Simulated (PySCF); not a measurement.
# BH (SMILES [BH]): levels of theory compared

Aim: a comparison of 6 runs (B3LYP/ccECP-cc-pVDZ, PBE/ccECP-cc-pVDZ, SVWN5/ccECP-cc-pVDZ, r2SCAN/ccECP-cc-pVDZ, CCSDTQ/ccECP-cc-pVDZ, NEVPT2(4,5)/ccECP-cc-pVDZ) of BH. The job is set up through a Python script.

The results are computed with PySCF 2.14.0.

**1. The molecule**

The species is BH (2 atoms), meant as a singlet with charge 0. SMILES: `[BH]`. The B1–H2 distance was set to 2.218 Å, away from the relaxed value.

**2. A single-point energy at B3LYP/ccECP-cc-pVDZ (core potential) (run 1)**

job.py

```python
from pyscf import gto, dft

mol = gto.Mole()
mol.atom = '''
B      0.000000     0.000000    -1.863081
H      0.000000     0.000000     2.328898
'''
mol.basis = 'ccecp-cc-pvdz'
mol.verbose = 3
mol.unit = 'bohr'
mol.spin = 0
mol.max_memory = 1860
mol.ecp = {'B': 'ccecp', 'H': 'ccecp'}
mol.charge = 0
mol.build()

myscf = dft.RKS(mol, xc='b3lyp')
myscf.grids.level = 5
myscf.conv_tol = 1e-10
myscf.kernel()
if not myscf.converged:
    myscf = myscf.newton().run(myscf.mo_coeff, myscf.mo_occ)

energy = myscf.e_tot
print('E(%s) = %.9f' % ('B3LYP', energy))
```

Run with:

```bash
$ OMP_NUM_THREADS=1 python job.py
```

Log:

```text
converged SCF energy = -3.15294028662269
E(B3LYP) = -3.152940287
```

Run time: 1.1 s. Hardware: 1 thread of Arm Neoverse V2, shared host; peak memory 0.16 GiB.

**3. The energy at PBE/ccECP-cc-pVDZ (core potential) (run 2)**

calc.py

```python
from pyscf import gto, dft

system = gto.M(
    atom=[
    ('B', (0.000000, 0.000000, -0.985900)),
    ('H', (0.000000, 0.000000, 1.232400)),
],
    spin=0,
    basis='ccecp-cc-pvdz',
    verbose=3,
    charge=0,
    ecp='ccecp',
    max_memory=1860,
)

mf = dft.RKS(system, xc='pbe')
mf.conv_tol = 1e-10
mf.grids.level = 5
mf.kernel()
if not mf.converged:
    mf = mf.newton().run(mf.mo_coeff, mf.mo_occ)

e_final = mf.e_tot
print('E = %.10f Eh' % e_final)
```

Run with:

```bash
$ OMP_NUM_THREADS=1 python calc.py
```

Log:

```text
converged SCF energy = -3.14622926800606
E = -3.1462292680 Eh
```

Run time: 1 s. Hardware: 1 thread of Arm Neoverse V2, shared host; peak memory 0.16 GiB.

Runs 3 to 5 aren't shown in full; the table further down has their settings and results.

**4. A single-point energy at NEVPT2(4,5)/ccECP-cc-pVDZ (core potential) (run 6)**

job.py

```python
import numpy
from pyscf import gto, scf, mp, mcscf, mrpt

system = gto.M(
    atom=[
    ('B', (0.000000, 0.000000, -0.985900)),
    ('H', (0.000000, 0.000000, 1.232400)),
],
    verbose=3,
    spin=0,
    ecp='ccecp',
    max_memory=1860,
    basis='ccecp-cc-pvdz',
)

mf = system.RHF()
mf.conv_tol = 1e-10
mf.kernel()
if not mf.converged:
    mf = mf.newton().run(mf.mo_coeff, mf.mo_occ)

pt = mp.MP2(scf.addons.convert_to_uhf(mf)).run()
noons, natorbs = mcscf.addons.make_natural_orbitals(pt)
print('natural occupations', numpy.round(noons[:40], 4))
cas = mcscf.CASSCF(mf, 5, 4)
cas.fix_spin_(ss=0.0)
cas.natorb = True
cas.kernel(natorbs)
e_pt2 = mrpt.NEVPT(cas).kernel()
e_tot = cas.e_tot + e_pt2
print(f'total energy: {e_tot:.8f} hartree')
```

Run with:

```bash
$ OMP_NUM_THREADS=1 python job.py
```

Log:

```text
converged SCF energy = -3.03055875261513
E(UMP2) = -3.10105287583804  E_corr = -0.0704941232229084
E(SCS-UMP2) = -3.11214265458578  E_corr = -0.0815839019706533
natural occupations [1.9568e+00 1.9356e+00 5.5000e-02 1.6900e-02 1.6900e-02 4.2000e-03
 2.8000e-03 2.6000e-03 2.4000e-03 2.4000e-03 1.2000e-03 8.0000e-04
 8.0000e-04 5.0000e-04 5.0000e-04 3.0000e-04 2.0000e-04 2.0000e-04]
CASSCF energy = -3.11833502774003
CASCI E = -3.11833502774003  E(CI) = -3.83398738889947  S^2 = 0.0000000
Sr    (-1)',   E = -0.01303811726314
Si    (+1)',   E = -0.00000000000000
Sijrs (0)  ,   E = 0.00000000000000
Sijr  (+1) ,   E = -0.00000000000000
Srsi  (-1) ,   E = -0.00000000000000
Srs   (-2) ,   E = -0.00690376715856
Sij   (+2) ,   E = 0.00000000000000
Sir   (0)' ,   E = -0.00000000000000
Nevpt2 Energy = -0.019941884421699
total energy: -3.13827691 hartree
```

Run time: 0.82 s. Hardware: 1 thread of Arm Neoverse V2, shared host; peak memory 0.12 GiB.

**5. The series**

```
run                                       level  integration grid  frozen core orbitals  energy (Eh)  dipole moment (D) of the reference  HOMO energy (eV)  LUMO energy (eV)  wall time
  1        B3LYP/ccECP-cc-pVDZ (core potential)                 5                     –    -3.152940                                1.39             -6.45             -3.18      1.1 s
  2          PBE/ccECP-cc-pVDZ (core potential)                 5                     –    -3.146229                                1.31             -5.63             -4.01        1 s
  3        SVWN5/ccECP-cc-pVDZ (core potential)                 5                     –    -3.113565                                1.25             -5.59             -4.11      0.9 s
  4       r2SCAN/ccECP-cc-pVDZ (core potential)                 5                     –    -3.139240                                1.51             -5.80             -3.74      1.4 s
  5       CCSDTQ/ccECP-cc-pVDZ (core potential)                 –                     0    -3.146930                                1.75             -8.74              0.50       21 s
  6  NEVPT2(4,5)/ccECP-cc-pVDZ (core potential)                 –                     –    -3.138277                                1.75             -8.74              0.50     0.82 s
```

**6. Outcome**

| quantity | value |
| --- | --- |
| run 6: total energy | -3.13828 Eh |
| run 6: dipole moment (Hartree–Fock density) | 1.75 D |
| run 6: HOMO energy (Hartree–Fock orbitals) | -8.74 eV |
| run 6: LUMO energy (Hartree–Fock orbitals) | 0.50 eV |
| run 6: HOMO–LUMO gap (Hartree–Fock orbitals) | 9.24 eV |

What this shows: Over runs 1, 2, 3, 4 the dipole moment (its size) runs from 1.25 D (SVWN5/ccECP-cc-pVDZ) to 1.51 D (r2SCAN/ccECP-cc-pVDZ). Over runs 1, 2, 3, 4 the HOMO–LUMO gap runs from 1.48 eV (SVWN5/ccECP-cc-pVDZ) to 3.27 eV (B3LYP/ccECP-cc-pVDZ). Totals of different functionals can't be ranked against each other. All runs together took 27 s, the longest 21 s.
